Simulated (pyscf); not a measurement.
# Routes from `[GeH3][SnH3]` + `[FH]`

Each step listed breaks two bonds and forms two. Each was searched with GFN2-xTB (tblite) first. PySCF, gas phase, ωB97X-D3(BJ)/def2-SVP geometries. Energies: ωB97M-D3(BJ)/def2-TZVP, kJ/mol, from the separated reactants, singlet surface; ΔG‡ with ideal gas, 1 atm, RRHO with modes under 100 cm⁻¹ raised to 100, one conformer, R ln 2 for chiral ones without a mode under 150 cm⁻¹.

| products | type | ΔE‡ | ΔE | ΔG‡ 298 K | ΔG‡ 900 K | ν‡ (cm⁻¹) |
|---|---|---|---|---|---|---|
| F–SnH₂–GeH₃ + H₂ | concerted two-bond exchange | 110.4 | -36.2 | 142.3 | 219.9 | 1144i |
| F–SnH₃ + GeH₄ | four-centre exchange | 145.2 | -18.0 | 174.4 | 254.3 | 1008i |
| F–GeH₂–SnH₃ + H₂ | four-centre exchange | 155.9 | -31.9 | 187.5 | 265.7 | 1169i |

Plain bond fissions and candidates not yet searched are not listed, and one of them may be faster. Each barrier is that of the saddle found; lower ones may exist. Elements up to Kr have no core potential and no relativistic terms here. Elements past Kr carry the def2 core potentials, without spin-orbit coupling.
